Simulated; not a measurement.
Born–Oppenheimer molecular dynamics of FH5Si2 (8 atoms, charge 0, multiplicity 1). It starts from a relaxed structure.

Theory: RKS r2SCAN/6-31G*.

```yaml
ensemble: NVE (velocity Verlet)
time_step: 0.5 fs
steps_asked: 300
starting_velocities_drawn_for: 400 K
masses: H 10 u
seed: 9711
```

Frames 1 fs apart, positions in Å.

Velocities at 40 fs (Å/ps):

```
Si -4.49 0.94 -3.03
Si -3.58 -1.69 -0.59
H -0.28 3.77 -0.41
H 3.31 3.32 1.18
H 8.58 -3.36 3.04
F -0.24 0.97 1.01
H 4.36 -4.18 1.33
H 7.14 0.72 3.13
```

```xyz
8
Properties=species:S:1:pos:R:3 time_fs=40 energy_less_start_eV=0.121 T=244
Si -0.009 -0.009 -0.030
Si 0.042 0.023 2.272
H -1.337 -0.117 2.785
H 0.721 -1.232 2.629
H 0.564 1.325 2.764
F 1.528 0.283 -0.570
H -0.944 0.991 -0.625
H -0.481 -1.364 -0.487
8
Properties=species:S:1:pos:R:3 time_fs=41 energy_less_start_eV=0.114 T=253
Si -0.014 -0.008 -0.034
Si 0.038 0.022 2.271
H -1.337 -0.113 2.784
H 0.724 -1.229 2.631
H 0.572 1.322 2.767
F 1.528 0.284 -0.569
H -0.939 0.987 -0.623
H -0.473 -1.363 -0.484
8
Properties=species:S:1:pos:R:3 time_fs=42 energy_less_start_eV=0.110 T=258
Si -0.018 -0.007 -0.037
Si 0.034 0.020 2.270
H -1.338 -0.110 2.784
H 0.728 -1.226 2.632
H 0.581 1.318 2.770
F 1.527 0.285 -0.568
H -0.935 0.983 -0.622
H -0.466 -1.362 -0.481
8
Properties=species:S:1:pos:R:3 time_fs=43 energy_less_start_eV=0.108 T=261
Si -0.021 -0.006 -0.040
Si 0.030 0.019 2.269
H -1.339 -0.106 2.784
H 0.732 -1.222 2.635
H 0.590 1.314 2.773
F 1.525 0.285 -0.567
H -0.930 0.979 -0.621
H -0.459 -1.361 -0.478
8
Properties=species:S:1:pos:R:3 time_fs=44 energy_less_start_eV=0.107 T=262
Si -0.025 -0.006 -0.044
Si 0.026 0.017 2.269
H -1.341 -0.102 2.784
H 0.737 -1.219 2.637
H 0.600 1.310 2.777
F 1.523 0.286 -0.565
H -0.926 0.976 -0.620
H -0.451 -1.360 -0.475
8
Properties=species:S:1:pos:R:3 time_fs=45 energy_less_start_eV=0.108 T=261
Si -0.027 -0.005 -0.047
Si 0.023 0.016 2.268
H -1.343 -0.098 2.784
H 0.742 -1.216 2.640
H 0.609 1.306 2.781
F 1.520 0.287 -0.564
H -0.923 0.973 -0.620
H -0.444 -1.359 -0.472
8
Properties=species:S:1:pos:R:3 time_fs=46 energy_less_start_eV=0.108 T=260
Si -0.030 -0.004 -0.051
Si 0.019 0.015 2.267
H -1.345 -0.095 2.784
H 0.748 -1.213 2.643
H 0.618 1.301 2.784
F 1.517 0.287 -0.562
H -0.920 0.971 -0.620
H -0.436 -1.359 -0.469
8
Properties=species:S:1:pos:R:3 time_fs=47 energy_less_start_eV=0.108 T=260
Si -0.031 -0.004 -0.054
Si 0.015 0.014 2.265
H -1.348 -0.091 2.785
H 0.753 -1.210 2.646
H 0.628 1.295 2.788
F 1.514 0.287 -0.560
H -0.917 0.969 -0.620
H -0.429 -1.358 -0.467
8
Properties=species:S:1:pos:R:3 time_fs=48 energy_less_start_eV=0.107 T=262
Si -0.032 -0.003 -0.057
Si 0.011 0.013 2.264
H -1.352 -0.087 2.786
H 0.759 -1.208 2.650
H 0.637 1.289 2.791
F 1.509 0.287 -0.559
H -0.915 0.969 -0.621
H -0.422 -1.358 -0.465
8
Properties=species:S:1:pos:R:3 time_fs=49 energy_less_start_eV=0.105 T=265
Si -0.033 -0.003 -0.060
Si 0.008 0.013 2.263
H -1.356 -0.084 2.787
H 0.765 -1.205 2.654
H 0.646 1.283 2.795
F 1.505 0.288 -0.557
H -0.914 0.969 -0.623
H -0.414 -1.358 -0.463
8
Properties=species:S:1:pos:R:3 time_fs=50 energy_less_start_eV=0.101 T=270
Si -0.033 -0.002 -0.063
Si 0.005 0.013 2.262
H -1.360 -0.081 2.788
H 0.771 -1.202 2.658
H 0.655 1.276 2.798
F 1.500 0.288 -0.555
H -0.914 0.970 -0.625
H -0.407 -1.359 -0.462
8
Properties=species:S:1:pos:R:3 time_fs=51 energy_less_start_eV=0.096 T=276
Si -0.032 -0.002 -0.066
Si 0.002 0.013 2.260
H -1.365 -0.077 2.790
H 0.778 -1.199 2.662
H 0.664 1.269 2.801
F 1.495 0.288 -0.554
H -0.914 0.971 -0.628
H -0.401 -1.360 -0.461
```

Of the whole run (150 fs, mean temperature of the second half 194 K): The conserved energy stayed within 0.021 meV per atom of its start (net change 0.0095 meV per atom), so the integration is sound. Over the second half the temperature averaged 0.48 of the 400 K drawn at the start: a run that starts near a minimum puts about half its kinetic energy into the potential. A run of 0.15 ps of so small a system gives no equilibrium averages.

Run time: 17 min on 1 thread of Arm Neoverse V1, on a shared host, peak memory 0.12 GiB.
